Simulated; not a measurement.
**Equilibrium lattice constant a of hcp La (model structure) at several levels of theory**

No measured value is used here.

| level (code) | value (Å) |
|---|---|
| LDA | ? |
| PBE | 3.782 |
| PBEsol | 3.659 |
| r²SCAN | 3.820 |
| HSE06 | 3.852 |

Problem. Complete the blanks.

Solution. 
- LDA, value (Å): 3.580

HSE06: exact exchange on metals is sensitive to the k mesh and can open a false gap. HSE06: the run warned that the count of filled bands differs between k points. K meshes differ between the levels. The program's density-functional and Hartree–Fock values are scalar-relativistic unless marked +SOC, with PAW data made under PBE.

The two-atom hcp cell is a hypothetical structure: lanthanum's stable form at ambient conditions is double hcp, which has the same space group but another stacking.
